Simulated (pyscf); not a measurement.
Single points on ωB97X-D3(BJ)/def2-SVP structures (PySCF, gas phase).

Task: For the elementary gas-phase step H₃C–AlH₂ (SMILES [CH3][AlH2]) + NH₃ (SMILES N) → H₃C–AlH–NH₂ (SMILES [CH3][AlH][NH2]) + H₂ (SMILES [H][H]) (singlet surface; Al–H, H–N broken, Al–N, H–H formed), what barrier and reaction energy does ωB97M-D3(BJ)/def2-TZVP give, measured from the separated reactants?

Result: ΔE‡ = 1.3 kcal/mol, ΔE = -19.3 kcal/mol. Zero-point energy shifts the barrier by +0.1 kcal/mol. It is a four-centre exchange, with an imaginary mode of 1297i cm⁻¹. On the reactant side the descent ends in an adduct with a Al–N contact, 30.6 kcal/mol under the separated species and 30.7 kcal/mol under the saddle at ωB97X-D3(BJ)/def2-TZVP. What is counted as formed (Al–N) is already present as a longer contact in the reactant adduct; forming that adduct is a step of its own. At the saddle there is also a short Al–H contact that neither side keeps. This is the saddle that the search found; another between the same sides may lie lower.
